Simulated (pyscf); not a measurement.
Elementary routes open to HAs=InH + hydrogen (H₂) in the gas phase (singlet surface):
A. H₂As–In [singlet] + hydrogen (H₂) (H–In, H–H broken; As–H, H–H formed)
B. H₂As–InH₂ (H–H broken; As–H, H–In formed)

Single points on ωB97X-D3(BJ)/def2-SVP structures (PySCF, gas phase).

### Question
Rank the routes by free-energy barrier at 600 K, lowest first, for ωB97M-D3(BJ)/def2-TZVP energies (ideal gas, 1 atm, RRHO with modes under 100 cm⁻¹ raised to 100, one conformer, R ln 2 for chiral ones without a mode under 150 cm⁻¹).

### Answer
B (48.6 kcal/mol), A (62.9 kcal/mol)

Route B is the fastest of these, ahead of the next by 14.2 kcal/mol. The most stable products are those of A (ΔG = -22.1 kcal/mol), whose barrier is 14.2 kcal/mol higher: the kinetic and the thermodynamic product differ. At 1200 K B is still the fastest. Only these routes are compared; each barrier is that of the saddle found, and lower ones may exist. One closed-shell reference is unstable to symmetry breaking; treat the single-reference values with care. Elements up to Kr have no core potential and no relativistic terms here. Elements past Kr carry the def2 core potentials, without spin-orbit coupling.
